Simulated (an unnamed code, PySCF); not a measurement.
System: dimethoxy(prop-2-enyl)borane, C5H11BO2 (charge 0, singlet). 
Coordinates optimised at B3LYP-D3(BJ)/def2-TZVP (unnamed code):
```xyz
19

C      2.7267    -0.9700    -0.9512
C      1.5277    -1.3093    -0.4921
C      0.8885    -0.7635     0.7526
B     -0.2711     0.2645     0.4108
O     -1.4810    -0.0735    -0.1277
C     -1.8655    -1.3969    -0.4562
O     -0.0359     1.5814     0.6598
C     -1.0044     2.5768     0.3438
H      3.3581    -0.2659    -0.4212
H      3.1178    -1.3839    -1.8717
H      0.9372    -2.0184    -1.0662
H      0.4915    -1.5915     1.3517
H      1.6359    -0.2511     1.3601
H     -1.4184    -2.1320     0.2163
H     -1.5750    -1.6321    -1.4823
H     -2.9502    -1.4612    -0.3759
H     -1.2205     2.5860    -0.7262
H     -1.9364     2.4032     0.8848
H     -0.5876     3.5386     0.6378
```
Charge 0, spin multiplicity 1.


Quantity: enthalpy of formation at 298 K (from the atomisation energy, B3LYP-D3(BJ)/def2-TZVP harmonic zero-point and thermal terms from PySCF, and the atoms' enthalpies of formation in the G2/97 table, which holds older values for B and Si; no spin-orbit terms, and no core term in the frozen-core levels), in kJ/mol. Valence correlation only, unless marked. UHF or UKS for open shells. Spin-orbit coupling is left out. No relativistic terms. The coupled-cluster limit lacks core correlation, which all-electron functionals hold. Basis-set limits of correlation are two-point, X^-3; Hartree-Fock from the larger set. [CCSD(T)-MP2]/basis is that difference in the basis named.

```tsv
level	program	enthalpy of formation at 298 K (kJ/mol)
HF/cc-pVTZ	unnamed code	1474.5
PBE-D3(BJ)/def2-TZVPD	unnamed code + dftd3	-722.5
BLYP-D3(BJ)/def2-TZVPD	unnamed code + dftd3	-532.4
BLYP/def2-TZVPD	unnamed code	-452.9
r2SCAN-D3(BJ)/def2-TZVPD	unnamed code + dftd3	-569.6
r2SCAN-D4/def2-TZVPD	unnamed code + dftd4	-568.6
MP2/cc-pVDZ	unnamed code	-99.8
```

What does RI-MP2/CBS(aug-cc-pVTZ,aug-cc-pVQZ)+[CCSD(T)-MP2]/aug-cc-pVTZ (unnamed code) give?

-537.9 kJ/mol
